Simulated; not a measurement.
`CCOC(=S)S` + H₂O → `OC(=S)S` + `CCO`  (formal hydrolysis of a C–O bond)

Computed with an electronic-structure code on PBE0-D4/def2-TZVP structures; ΔE is electronic, products minus reactants. CBS: MP2 limit from def2 TZ/QZ plus the TZ coupled-cluster correction, frozen cores. This one scheme is used for every species. DFT in def2-TZVPP. B3LYP here is the variant with VWN-RPA as its local correlation; programs differ in this. One conformer a species, not always the lowest.

Q: Is it downhill or uphill in electronic energy at CCSD(T)/CBS, and by how much? (Estimate.)

A: the program gave: Nearly level: ΔE = +0.3 kcal/mol.

Q: What do these levels give: B3LYP-D4, PBE, B3LYP, MP2/def2-TZVPP, SCS-MP2/def2-TZVPP, MP2/CBS(def2)? (Estimate.)

A: The calculation gave: B3LYP-D4 -1.2, PBE -2.6, B3LYP -3.3, MP2/def2-TZVPP 0.6, SCS-MP2/def2-TZVPP -0.5, MP2/CBS(def2) 1.3 kcal/mol.

Largest T1 diagnostic among the species: 0.017.

In def2-TZVPP, CCSD(T) changes the Hartree–Fock value by +4.2 kcal/mol (the triples alone add +0.9 kcal/mol) and MP2 changes it by +5.3 kcal/mol. The D4 term adds +2.1 kcal/mol with B3LYP and +1.3 kcal/mol with PBE0; it sums over pairs of atoms, weighted by their polarisabilities, and B3LYP, whose exchange is more repulsive, gets the larger term.

Wall times of runs on species here (3 to 12 atoms): PBE0-D4/def2-TZVPP single point (4 runs), 0.2 to 3.3 s each on 2 threads, plus one NVIDIA H100 GPU for one of the runs; PBE0-D4/def2-TZVP vibrational analysis (3 runs), 0.8 to 81 s each on 2 threads. They ran on AMD EPYC 7R13 or Arm Neoverse V1 (where recorded). Some hosts and some GPUs were shared, so the times are rough. The program was a development build.
